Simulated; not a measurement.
Input file:

```yaml
crystal:
  periodic: [false, false, false]
  atoms:
    - {symbol: C, position_ang: [-0.013171, -1.194409, 1.751956]}
    - {symbol: Ga, position_ang: [-0.014004, 0.276934, 0.503447]}
    - {symbol: Cl, position_ang: [0.033960, -0.189995, -1.610208]}
    - {symbol: H, position_ang: [-0.068817, 1.758918, 0.935199]}
basis:
  gaussian: {orbitals: cc-pVDZ}
magnetization: {spin_polarized: true, initial_magnetization: 3}
correlation: {method: ccsd, electrons: valence}
accuracy: high
```

```sh
$ dft run in.yaml --threads 1 --pin off --events-out ev --progress --plain --max-ram 2393MiB
```

Log:

```
1392 factors; integrals over basis functions are off by at most 4.4e-9 eV
mean field evaluation 1: about -65879.3569 eV, gradient 1.1e1 eV
mean field evaluation 2: about -65879.3680 eV, gradient 1.1e1 eV
mean field evaluation 4: about -65881.1198 eV, gradient 2.6e0 eV
mean field evaluation 8: about -65881.3472 eV, gradient 1.2e-1 eV
mean field evaluation 16: about -65880.7988 eV, gradient 4.9e0 eV
mean field evaluation 32: about -65875.4219 eV, gradient 3.9e-1 eV
mean field -65881.34753016 eV, -2421.0948657520 hartree, gradient 1.7e-8 eV, S^2 3.754804; 0 other end points of the search recorded, 0 dependent functions left out
15 core orbitals not correlated: weight in the atoms' cores, before any rotation towards them, 1.000 or more for the frozen orbitals, at most 0.000 for the correlated occupied ones
reference -65881.34753016 eV, -2421.0948657520 hartree; 14, 11 occupied and 35, 38 virtual orbitals, 1392 factors
second order -7.24836410 eV of doubles, -0.00000000 eV of singles
cycle   1  -7.94220879 eV  change   -6.9e-1 eV  update   7.3e-2
cycle   2  -8.20628766 eV  change   -2.6e-1 eV  update   2.9e-2
cycle   3  -8.26513459 eV  change   -5.9e-2 eV  update   1.7e-2
cycle   4  -8.26881496 eV  change   -3.7e-3 eV  update   7.9e-3
cycle   5  -8.27022120 eV  change   -1.4e-3 eV  update   2.8e-3
cycle   6  -8.27095802 eV  change   -7.4e-4 eV  update   1.1e-3
cycle   7  -8.27129590 eV  change   -3.4e-4 eV  update   4.5e-4
cycle   8  -8.27131902 eV  change   -2.3e-5 eV  update   1.7e-4
cycle   9  -8.27129536 eV  change    2.4e-5 eV  update   7.8e-5
cycle  10  -8.27127915 eV  change    1.6e-5 eV  update   2.7e-5
cycle  11  -8.27127972 eV  change   -5.8e-7 eV  update   1.2e-5
cycle  12  -8.27128039 eV  change   -6.7e-7 eV  update   4.4e-6
cycle  13  -8.27128183 eV  change   -1.4e-6 eV  update   1.9e-6
cycle  14  -8.27128049 eV  change    1.3e-6 eV  update   7.5e-7
cycle  15  -8.27127997 eV  change    5.2e-7 eV  update   3.3e-7
cycle  16  -8.27127979 eV  change    1.8e-7 eV  update   1.3e-7
cycle  17  -8.27127972 eV  change    6.1e-8 eV  update   6.5e-8
cycle  18  -8.27127973 eV  change   -5.7e-9 eV  update   3.1e-8
cycle  19  -8.27127981 eV  change   -8.0e-8 eV  update   7.3e-8
cycle  20  -8.27127982 eV  change   -1.3e-8 eV  update   2.1e-8
cycle  21  -8.27127983 eV  change   -4.0e-9 eV  update   6.6e-9
cycle  22  -8.27127983 eV  change  -6.0e-11 eV  update   2.9e-9
Total energy: -65889.61880998 eV, -2421.3988296792 hartree
```

Ran on 1 thread of Arm Neoverse V1, shared host: 14 s wall, 0.34 GiB peak host memory.
